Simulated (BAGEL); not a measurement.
# UHF/STO-3G (density fitting with qzvpp-jkfit) run of C4H7 (SMILES [CH2]/C=C/C)

What is the vertical doublet–quartet gap of C4H7 at UHF/STO-3G (density fitting with qzvpp-jkfit)? 

The results are computed with BAGEL 1.2.2.

2 further runs of the same task are left out: 2 set aside as unsound or not needed. Runs told in other sessions of the task aren't counted.

### Step 1. The structure to begin with

The species is C4H7 (11 atoms), meant as a doublet with charge 0. SMILES: `[CH2]/C=C/C`. Geometry: relaxed at GFN2-xTB.

Bond lengths: C1–C2 1.370 Å, C2–C3 1.377 Å, C3–C4 1.482 Å, C1–H5 1.074 Å, C1–H6 1.076 Å, C2–H7 1.084 Å, C3–H8 1.081 Å, C4–H9 1.093 Å, C4–H10 1.088 Å, C4–H11 1.093 Å. Some angles: C1–C2–C3 124.6°, C2–C3–C4 124.1°, C1–C2–H7 118.0°, C3–C2–H7 117.4°, C2–C1–H5 121.6°, C2–C1–H6 121.1°, C2–C3–H8 119.0°, C4–C3–H8 116.9°, C3–C4–H9 110.6°, C3–C4–H10 111.3°.

### Step 2. A single-point energy at UHF/STO-3G (density fitting with qzvpp-jkfit)

The input, calc.json:

```json
{ "bagel" : [

{
  "title" : "molecule",
  "basis" : "sto-3g",
  "df_basis" : "qzvpp-jkfit",
  "angstrom" : "true",
  "geometry" : [
    { "atom" : "C", "xyz" : [      -1.299360,       1.572240,      -0.309140 ] },
    { "atom" : "C", "xyz" : [      -0.182450,       0.779680,      -0.313870 ] },
    { "atom" : "C", "xyz" : [      -0.107190,      -0.469860,       0.260650 ] },
    { "atom" : "C", "xyz" : [       1.109460,      -1.316030,       0.251060 ] },
    { "atom" : "H", "xyz" : [      -1.303390,       2.541810,      -0.771670 ] },
    { "atom" : "H", "xyz" : [      -2.209830,       1.245430,       0.161760 ] },
    { "atom" : "H", "xyz" : [       0.707770,       1.159080,      -0.802620 ] },
    { "atom" : "H", "xyz" : [      -0.979320,      -0.873120,       0.755710 ] },
    { "atom" : "H", "xyz" : [       1.436400,      -1.529570,       1.271690 ] },
    { "atom" : "H", "xyz" : [       1.923590,      -0.830170,      -0.282130 ] },
    { "atom" : "H", "xyz" : [       0.904330,      -2.279500,      -0.221430 ] }
  ]
},

{
  "title" : "uhf",
  "nopen" : 1
},

{
  "title" : "print",
  "file" : "orbitals.molden",
  "orbitals" : "true"
}

]}
```

Launch:

```
$ BAGEL_NUM_THREADS=1 BAGEL calc.json > calc.out
```

Log:

```text
* using 1 threads per process

  ===============================================================
  ===============================================================

  *** Geometry ***

  { "atom" : "C", "xyz" : [     -2.455435,      2.971103,     -0.584190 ] },
  { "atom" : "C", "xyz" : [     -0.344781,      1.473382,     -0.593128 ] },
  { "atom" : "C", "xyz" : [     -0.202560,     -0.887907,      0.492557 ] },
  { "atom" : "C", "xyz" : [      2.096576,     -2.486936,      0.474435 ] },
  { "atom" : "H", "xyz" : [     -2.463050,      4.803325,     -1.458245 ] },
  { "atom" : "H", "xyz" : [     -4.175973,      2.353522,      0.305682 ] },
  { "atom" : "H", "xyz" : [      1.337491,      2.190344,     -1.516732 ] },
  { "atom" : "H", "xyz" : [     -1.850647,     -1.649958,      1.428085 ] },
  { "atom" : "H", "xyz" : [      2.714403,     -2.890468,      2.403146 ] },
  { "atom" : "H", "xyz" : [      3.635058,     -1.568794,     -0.533148 ] },
  { "atom" : "H", "xyz" : [      1.708936,     -4.307631,     -0.418442 ] },

  Number of auxiliary basis functions:      426

  Since a DF basis is specified, we compute 2- and 3-index integrals:
    o Being stored without compression. Storage requirement is 0.002 GB

  Number of basis functions:       27
  Number of electrons      :       31

    * METHOD: MOLECULE                             0.13

  *** Open-shell HF ***

  === Nuclear Repulsion ===
   110.0130388711

      * DIIS with orbital gradients will be used.

  === UHF iteration (sto-3g) ===
      0       -153.57219884          0.01594328           0.02
      1       -153.61343702          0.00444588           0.02
      2       -153.62532566          0.00127263           0.02
      3       -153.63181515          0.00049047           0.02
      4       -153.63469972          0.00022384           0.02
      5       -153.63698797          0.00008425           0.02
      6       -153.63725208          0.00002521           0.02
      7       -153.63726044          0.00000978           0.02
      8       -153.63726267          0.00000394           0.02
      9       -153.63726324          0.00000081           0.02
     10       -153.63726325          0.00000025           0.02
     11       -153.63726325          0.00000012           0.02
     12       -153.63726325          0.00000007           0.02
     13       -153.63726325          0.00000002           0.02
     14       -153.63726325          0.00000001           0.02
    * SCF iteration converged.

    * S^2 (UHF) is 1.0462

    * Permanent dipole moment:
           (   -0.040764,     0.057656,    -0.014907) a.u.

    * METHOD: UHF                                  0.36

    * METHOD: PRINT                                0.00

  ===============================================================
```

Wall time 0.6 s (1 thread of Arm Neoverse V1, shared host).

### Step 3. The quartet

The input, input.json:

```json
{ "bagel": [

{
  "title": "molecule",
  "basis": "sto-3g",
  "df_basis": "qzvpp-jkfit",
  "angstrom": true,
  "geometry": [
    { "atom": "C", "xyz": [   -1.299360,    1.572240,   -0.309140 ] },
    { "atom": "C", "xyz": [   -0.182450,    0.779680,   -0.313870 ] },
    { "atom": "C", "xyz": [   -0.107190,   -0.469860,    0.260650 ] },
    { "atom": "C", "xyz": [    1.109460,   -1.316030,    0.251060 ] },
    { "atom": "H", "xyz": [   -1.303390,    2.541810,   -0.771670 ] },
    { "atom": "H", "xyz": [   -2.209830,    1.245430,    0.161760 ] },
    { "atom": "H", "xyz": [    0.707770,    1.159080,   -0.802620 ] },
    { "atom": "H", "xyz": [   -0.979320,   -0.873120,    0.755710 ] },
    { "atom": "H", "xyz": [    1.436400,   -1.529570,    1.271690 ] },
    { "atom": "H", "xyz": [    1.923590,   -0.830170,   -0.282130 ] },
    { "atom": "H", "xyz": [    0.904330,   -2.279500,   -0.221430 ] }
  ]
},
{
  "title": "uhf",
  "nopen": 3
},
{
  "title": "print",
  "file": "orbitals.molden",
  "orbitals": true
}

]}
```

Launch:

```
$ BAGEL_NUM_THREADS=1 BAGEL input.json > input.out
```

Log:

```text
* using 1 threads per process

  ===============================================================
  ===============================================================

  *** Geometry ***

  { "atom" : "C", "xyz" : [     -2.455435,      2.971103,     -0.584190 ] },
  { "atom" : "C", "xyz" : [     -0.344781,      1.473382,     -0.593128 ] },
  { "atom" : "C", "xyz" : [     -0.202560,     -0.887907,      0.492557 ] },
  { "atom" : "C", "xyz" : [      2.096576,     -2.486936,      0.474435 ] },
  { "atom" : "H", "xyz" : [     -2.463050,      4.803325,     -1.458245 ] },
  { "atom" : "H", "xyz" : [     -4.175973,      2.353522,      0.305682 ] },
  { "atom" : "H", "xyz" : [      1.337491,      2.190344,     -1.516732 ] },
  { "atom" : "H", "xyz" : [     -1.850647,     -1.649958,      1.428085 ] },
  { "atom" : "H", "xyz" : [      2.714403,     -2.890468,      2.403146 ] },
  { "atom" : "H", "xyz" : [      3.635058,     -1.568794,     -0.533148 ] },
  { "atom" : "H", "xyz" : [      1.708936,     -4.307631,     -0.418442 ] },

  Number of auxiliary basis functions:      426

  Since a DF basis is specified, we compute 2- and 3-index integrals:
    o Being stored without compression. Storage requirement is 0.002 GB

  Number of basis functions:       27
  Number of electrons      :       31

    * METHOD: MOLECULE                             0.13

  *** Open-shell HF ***

  === Nuclear Repulsion ===
   110.0130388711

      * DIIS with orbital gradients will be used.

  === UHF iteration (sto-3g) ===
      0       -153.38777484          0.01802827           0.02
      1       -153.42747202          0.00518977           0.02
      2       -153.43208811          0.00163688           0.02
      3       -153.43311974          0.00026519           0.02
      4       -153.43326410          0.00006995           0.02
      5       -153.43332273          0.00000761           0.02
      6       -153.43333391          0.00000314           0.02
      7       -153.43333725          0.00000105           0.02
      8       -153.43333755          0.00000052           0.02
      9       -153.43333756          0.00000035           0.02
     10       -153.43333757          0.00000004           0.02
     11       -153.43333757          0.00000001           0.02
    * SCF iteration converged.

    * S^2 (UHF) is 3.7784

    * Permanent dipole moment:
           (   -0.025057,     0.012650,     0.001299) a.u.

    * METHOD: UHF                                  0.28

    * METHOD: PRINT                                0.00

  ===============================================================
```

It took 0.54 s on 1 thread of Arm Neoverse V1, shared host.

### Step 4. What came out

At UHF/STO-3G (density fitting with qzvpp-jkfit):

```
                                        quantity          value
                           doublet: total energy  -153.63726 Eh
                          doublet: dipole moment         0.18 D
                                   doublet: ⟨S²⟩          1.046
                           quartet: total energy  -153.43334 Eh
                          quartet: dipole moment         0.07 D
                                   quartet: ⟨S²⟩          3.778
vertical energy of the quartet above the doublet       5.549 eV
```

In words: At this shape the quartet lies 5.55 eV (535 kJ/mol) above the doublet. In a minimal basis such a difference can be off by several eV, whatever the method. ⟨S²⟩ (doublet) is 1.05 where a pure doublet has 0.75: the reference is spin-contaminated.
